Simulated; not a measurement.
Si2, SMILES `[Si]=[Si]` (charge 0, multiplicity 3).

Cartesian coordinates (Å):
```xyz
2

Si     1.1342     0.0000     0.0000
Si    -1.1342     0.0000     0.0000
```
Charge 0, spin multiplicity 3.

Q: Give the CASSCF energy and the corrected energy for frozen-core fic-MRCISD+Q@CASSCF(2e,2o)/cc-pVTZ // B3LYP-D3(BJ)/def2-TZVP.

A: 
| Item | Value |
|---|---|
| CASSCF energy (equal to ROHF: a (2e,2o) triplet is a single configuration) | -577.7738 Ha |
| corrected energy | -577.9759 Ha |
| weight of the reference | 0.877 |
